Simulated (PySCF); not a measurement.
Calibrating a computed adiabatic ionisation energy

These are calculated values, ωB97X-D3(BJ)/ma-def2-TZVP in PySCF (grid level 2) at geometries from PBE0-D3(BJ)/def2-SVP. The prefix ma- adds one diffuse s and one diffuse p function on all atoms but H. ωB97X-D3(BJ) is ωB97X-V with D3(BJ) in place of VV10. Zero-point energies come from unscaled PBE0-D3(BJ)/def2-SVP harmonic frequencies.

```json
{"molecule": "methoxyethene, `C=COC` (C3H6O)", "computed / eV": "8.82", "measured / eV": "8.95"}
{"molecule": "`C=C=C=O` (C3H2O)", "computed / eV": "8.99", "measured / eV": "9.15"}
{"molecule": "`C1CCOC1` (C4H8O)", "computed / eV": "9.28", "measured / eV": "9.40"}
{"molecule": "cyclobutanone, `O=C1CCC1` (C4H6O)", "computed / eV": "9.31", "measured / eV": "?"}
{"molecule": "`C1COCO1` (C3H6O2)", "computed / eV": "9.64", "measured / eV": "9.90"}
{"molecule": "methacrolein, `C=C(C)C=O` (C4H6O)", "computed / eV": "9.81", "measured / eV": "9.92"}
{"molecule": "`COC=O` (C2H4O2)", "computed / eV": "10.72", "measured / eV": "10.84"}
```

Problem. Fit a straight line to the complete rows and predict the measured value of cyclobutanone, `O=C1CCC1` (C4H6O).

Solution. measured = 0.225 + 0.9922·computed (6 points, rms 0.05 eV, correlation 0.997). At 9.31 this gives 9.46 eV; the measured value is 9.35 eV, so the fit is off by 0.11.

Measured values: NIST Chemistry WebBook, evaluated or the median of agreeing entries.

(cyclobutanone) Structures, frequencies and single points took 8.2 min of wall time on 1 thread of Arm Neoverse V1 (shared host), launched as `OMP_NUM_THREADS=1 python redox_run.py task.json out`.
